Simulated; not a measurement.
## Molecular dynamics of CH₂O

input.yaml

```yaml
crystal:
  periodic: [false, false, false]
  atoms:
    - { symbol: C, position_ang: [0.043016, 0.182806, -1.429618] }
    - { symbol: O, position_ang: [0.431141, -0.097151, -2.453461] }
    - { symbol: H, position_ang: [-0.22008, -0.122698, 2.313188] }
    - { symbol: H, position_ang: [-0.254077, 0.037143, 1.56989] }
basis:
  gaussian: { orbitals: def2-SVP }
hamiltonian:
  xc: b3lyp
  dispersion: d4
md:
  timestep: 0.25
  n_steps: 400
  ensemble: nvt_nose_hoover
  temperature: 500.0
  initial_velocities: maxwell_boltzmann
  seed: 880174
  nose_hoover: { tau: 300.0, chain_length: 1 }
  temperature_schedule:
    - { n_steps: 100, end_temperature: 500.0 }
    - { n_steps: 300, end_temperature: 10.0 }
```

Command:

```bash
$ dft run input.yaml --threads 1 --pin off --max-ram 2048MiB --backend cpu --events-out ev --progress --plain --runs-dir out
```

It starts from a relaxed structure.

Output, in part (step lines, the closing report, with atoms numbered from 0):

```
md step     0: t =     0.00 fs  T =   500.0 K (target 500.0 K)  F+E_penalty+E_count = -3112.98592902 eV  E_kin = 0.129260 eV  conserved = -3112.85666902 eV  (22 SCF iters)
md step     1: t =     0.25 fs  T =   493.9 K (target 500.0 K)  F+E_penalty+E_count = -3112.98433120 eV  E_kin = 0.127685 eV  conserved = -3112.85664639 eV  (22 SCF iters)
md step     2: t =     0.50 fs  T =   476.5 K (target 500.0 K)  F+E_penalty+E_count = -3112.97978105 eV  E_kin = 0.123182 eV  conserved = -3112.85659880 eV  (22 SCF iters)
md step     3: t =     0.75 fs  T =   450.5 K (target 500.0 K)  F+E_penalty+E_count = -3112.97300423 eV  E_kin = 0.116468 eV  conserved = -3112.85653645 eV  (22 SCF iters)
md step     4: t =     1.00 fs  T =   419.7 K (target 500.0 K)  F+E_penalty+E_count = -3112.96496981 eV  E_kin = 0.108500 eV  conserved = -3112.85646948 eV  (22 SCF iters)
md step     5: t =     1.25 fs  T =   388.1 K (target 500.0 K)  F+E_penalty+E_count = -3112.95673049 eV  E_kin = 0.100324 eV  conserved = -3112.85640657 eV  (22 SCF iters)
md step     6: t =     1.50 fs  T =   359.5 K (target 500.0 K)  F+E_penalty+E_count = -3112.94928378 eV  E_kin = 0.092930 eV  conserved = -3112.85635418 eV  (22 SCF iters)
md step     7: t =     1.75 fs  T =   337.1 K (target 500.0 K)  F+E_penalty+E_count = -3112.94346597 eV  E_kin = 0.087150 eV  conserved = -3112.85631654 eV  (22 SCF iters)
[... lines left out ...]
md step   397: t =    99.25 fs  T =   378.4 K (target 15.7 K)  F+E_penalty+E_count = -3112.95508025 eV  E_kin = 0.097833 eV  conserved = -3112.85659046 eV  (22 SCF iters)
md step   398: t =    99.50 fs  T =   393.0 K (target 14.1 K)  F+E_penalty+E_count = -3112.95894536 eV  E_kin = 0.101591 eV  conserved = -3112.85663483 eV  (22 SCF iters)
md step   399: t =    99.75 fs  T =   397.4 K (target 12.5 K)  F+E_penalty+E_count = -3112.96017918 eV  E_kin = 0.102747 eV  conserved = -3112.85664398 eV  (22 SCF iters)
md step   400: t =   100.00 fs  T =   391.1 K (target 10.8 K)  F+E_penalty+E_count = -3112.95859688 eV  E_kin = 0.101115 eV  conserved = -3112.85662086 eV  (21 SCF iters)
Total energy: -3112.95878609 eV, -114.3991253496 hartree
Atom 0 at     0.336212    -0.246550    -1.494450 Å, force    -0.091337     0.568360    -1.577803 eV/Å
Atom 1 at     0.274540     0.138802    -2.570095 Å, force     0.090878    -0.567266     1.579097 eV/Å
Atom 2 at    -0.653523     0.765577     2.899677 Å, force    -0.064266    -0.095206     0.262248 eV/Å
Atom 3 at    -0.828687     0.519887     3.607135 Å, force     0.064726     0.094112    -0.263543 eV/Å
Dipole moment:    -0.001392     0.011585    -0.035488 e Å
```

The steps, from the saved trajectory:

| time (fs) | T (K) | potential energy less start (eV) | conserved less start (meV/atom) |
| --- | --- | --- | --- |
| 0.0 | 500 | 0.000 | 0.00 |
| 3.2 | 388 | 0.029 | 0.05 |
| 6.5 | 393 | 0.028 | 0.08 |
| 9.8 | 300 | 0.052 | 0.10 |
| 13.0 | 368 | 0.034 | 0.07 |
| 16.2 | 400 | 0.026 | 0.04 |
| 19.5 | 427 | 0.019 | 0.01 |
| 22.8 | 438 | 0.016 | 0.01 |
| 26.0 | 303 | 0.051 | 0.07 |
| 29.2 | 316 | 0.048 | 0.10 |
| 32.5 | 266 | 0.061 | 0.09 |
| 35.8 | 369 | 0.034 | 0.04 |
| 39.0 | 385 | 0.030 | 0.03 |
| 42.2 | 397 | 0.027 | 0.01 |
| 45.5 | 399 | 0.027 | 0.02 |
| 48.8 | 279 | 0.058 | 0.08 |
| 52.0 | 307 | 0.051 | 0.10 |
| 55.2 | 276 | 0.059 | 0.08 |
| 58.5 | 404 | 0.026 | 0.02 |
| 61.8 | 408 | 0.025 | 0.01 |
| 65.0 | 401 | 0.027 | 0.03 |
| 68.2 | 372 | 0.034 | 0.04 |
| 71.5 | 271 | 0.060 | 0.09 |
| 74.8 | 325 | 0.046 | 0.10 |
| 78.0 | 311 | 0.050 | 0.07 |
| 81.2 | 439 | 0.016 | 0.00 |
| 84.5 | 409 | 0.024 | 0.01 |
| 87.8 | 380 | 0.032 | 0.04 |
| 91.0 | 339 | 0.042 | 0.07 |
| 94.2 | 271 | 0.060 | 0.09 |
| 97.5 | 332 | 0.043 | 0.08 |

The run went to its last step. The conserved energy stayed within 0.1 meV per atom of its start (net change 0.012 meV per atom), so the integration is sound. The schedule's set-point averaged 173 K over the second half and the system 356 K, so it lags behind the ramp. A run of 0.1 ps of so small a system gives no equilibrium averages.

The same pairs are bonded in the first frame and the last. Pairs count as bonded within 1.25 times the sum of covalent radii (0.12 Å more for H–H).

Last frame:

```xyz
4
Properties=species:S:1:pos:R:3
C 0.336 -0.247 -1.494
O 0.275 0.139 -2.570
H -0.653 0.766 2.900
H -0.829 0.520 3.607
```

The run took 2.3 min on 1 thread of Intel(R) Xeon(R) Platinum 8488C (Sapphire Rapids), with other jobs on the host, peak memory 0.1 GiB.
